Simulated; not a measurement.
**ClH: vertical spin-state energies in Python**

Which spin state of ClH lies lowest at this geometry? The task is vertical spin-state energies, for ClH.

All numbers are computed with an electronic-structure code, driven from Python. Level of theory: r2SCAN/6-31G*.

**1. Starting point**

Bond lengths: Cl1–H2 1.277 Å.

No structure file is read: the coordinates are typed or built in the script.

**2. The code**

clh.py reads:

```python
# -*- coding: utf-8 -*-
"""Gap between spin states of ClH at one geometry."""

import dft as az
from ase import Atoms

atoms = Atoms(["Cl", "H"], positions=[
    [0.54521, -0.17826, 0.28035],
    [-0.54521, 0.17826, -0.28035],
])
system = az.Crystal.molecule_from_ase(atoms)

base = (
    system.calculation()
    .basis(gaussian="6-31G*")
    .functional("r2SCAN")
)
found = {}
for unpaired in [0, 2]:
    data = base.spin("collinear", total=unpaired).run().report
    s = unpaired / 2
    found[unpaired] = data["free_energy_ev"]
    print(f"2S+1 = {unpaired + 1}: E = {found[unpaired]:.5f} eV, <S^2> = {abs(data['mean_field']['state']['spin_squared']):.3f} (pure state {s * (s + 1):.2f})")
lowest = min(found, key=found.get)
for unpaired, e in found.items():
    print(f"multiplicity {unpaired + 1}: {23.060548 * (e - found[lowest]):.1f} kcal/mol above the lowest")
```

**3. The run**

Run with:

```bash
> python clh.py
```

What it wrote:

```text
2S+1 = 1: E = -12537.54372 eV, <S^2> = 0.000 (pure state 0.00)
2S+1 = 3: E = -12529.98702 eV, <S^2> = 2.003 (pure state 2.00)
multiplicity 1: 0.0 kcal/mol above the lowest
multiplicity 3: 174.3 kcal/mol above the lowest
```

Run time: 2.3 s. Hardware: 1 thread of Arm Neoverse V1, shared host; peak memory 0.16 GiB.

Lines on the test bed's own set-up are left out of the output.

A comment line of the script is reworded here; the code is as run.

**4. The engine's runs**

From the records of these 2 runs:

```
run  2S+1  energy from run 1 (eV)  <S²>  SCF cycles  CPU time (s)
  1     1                  0.0000  0.00          11          0.77
  2     3                  7.5567  2.00          20          0.97
```

**5. Results**

| quantity | value |
| --- | --- |
| runs compared | 2 |
| lowest | run 1 (2S+1 = 1) |
| next above it by | 7.557 eV |

In order: multiplicity 1 (+0.00 eV) and multiplicity 3 (+7.56 eV), all at the one geometry. The geometry is a force-field or estimated start, not a minimum of this method, and the basis set is short of its limit. All parts are taken at fixed geometry, without zero-point energy.
